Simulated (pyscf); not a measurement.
# Routes from AsH₃ (SMILES [AsH3]) + InH (SMILES [InH]) [singlet]

Candidate steps break at most two bonds and form at most two. Each was searched with GFN2-xTB (tblite) first. PySCF, gas phase, ωB97X-D3(BJ)/def2-SVP geometries. Energies: ωB97M-D3(BJ)/def2-TZVP, kcal/mol, from the separated reactants, singlet surface; ΔG‡ with ideal gas, 1 atm, RRHO with modes under 100 cm⁻¹ raised to 100, one conformer, R ln 2 for chiral ones without a mode under 150 cm⁻¹.

```json
[
 {"products": "H₂As–In [singlet] + H₂", "type": "four-centre exchange", "ΔE‡": "12.3", "ΔE": "-15.5", "ΔG‡ 298 K": "19.2", "ΔG‡ 900 K": "35.2", "ν‡ (cm⁻¹)": "1335i"},
 {"products": "H₂As–InH₂", "type": "insertion", "ΔE‡": "38.8", "ΔE": "-15.0", "ΔG‡ 298 K": "46.5", "ΔG‡ 900 K": "63.6", "ν‡ (cm⁻¹)": "745i"}
]
```

Row 1: On the reactant side the descent ends in a complex, 5.2 kcal/mol under the separated species and 12.8 kcal/mol under the saddle at ωB97X-D3(BJ)/def2-TZVP. Row 2: On the reactant side the descent ends in an adduct with a As–In contact (not fully relaxed), 7.3 kcal/mol under the separated species and 39.2 kcal/mol under the saddle at ωB97X-D3(BJ)/def2-TZVP. 

Candidates for which no direct saddle was found, with how the search ended (this doesn't prove that none exists):
- HAs=InH + H₂: search ended on a saddle between other species

Plain bond fissions and candidates not yet searched are not listed, and one of them may be faster. Each barrier is that of the saddle found; lower ones may exist. Elements up to Kr have no core potential and no relativistic terms here. Elements past Kr carry the def2 core potentials, without spin-orbit coupling.
